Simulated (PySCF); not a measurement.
Maleonitrile, C4H2N2.
InChI=1S/C4H2N2/c5-3-1-2-4-6/h1-2H/b2-1-

The closed-shell ground state was solved at several levels (PySCF, density fitting, gas phase, non-relativistic). Geometry: PBE0-D3(BJ)/def2-TZVP; no solvent, vibrations or thermal averaging.

```json
{"level": "PBE0/pcSseg-2", "basis functions": "244", "HOMO (eV)": "-8.92", "LUMO (eV)": "-3.14", "gap (eV)": "5.78", "dipole (D)": "5.41"}
{"level": "PBE0/pcJ-2", "basis functions": "354", "HOMO (eV)": "-8.92", "LUMO (eV)": "-3.14", "gap (eV)": "5.78", "dipole (D)": "5.40"}
{"level": "B3LYP/pcJ-2", "basis functions": "354", "HOMO (eV)": "-8.69", "LUMO (eV)": "-3.32", "gap (eV)": "5.37", "dipole (D)": "5.40"}
```

(1) What might B97-2/pcJ-2 (354 basis functions) give for the same quantities?

(2) In the pcJ-2 basis, how does the gap go with the fixed share of exact exchange?

(3) How far do the dipole and the HOMO energy spread over the levels?

Answers

(1) HOMO -8.66 eV, LUMO -3.17 eV, gap 5.49 eV, dipole 5.37 D.

(2) B3LYP (20 %) 5.37 eV; B97-2 (21 %) 5.49 eV; PBE0 (25 %) 5.78 eV. Each rise in the share widens the gap here.

(3) The dipole runs from 5.37 to 5.41 D (mean 5.40 D) and the HOMO from -8.92 to -8.66 eV.

Wall time of the runs with 8 atoms in the input: PBE0/pcSseg-2 NMR shielding, 32 s; B3LYP/pcJ-2 indirect spin-spin coupling, 1.7 min; B97-2/pcJ-2 indirect spin-spin coupling, 1.8 min; PBE0/pcJ-2 indirect spin-spin coupling, 1.8 min. They ran on one thread of Arm Neoverse N1. The times give a sense of scale, and aren't a controlled comparison. The hosts were shared with other jobs.
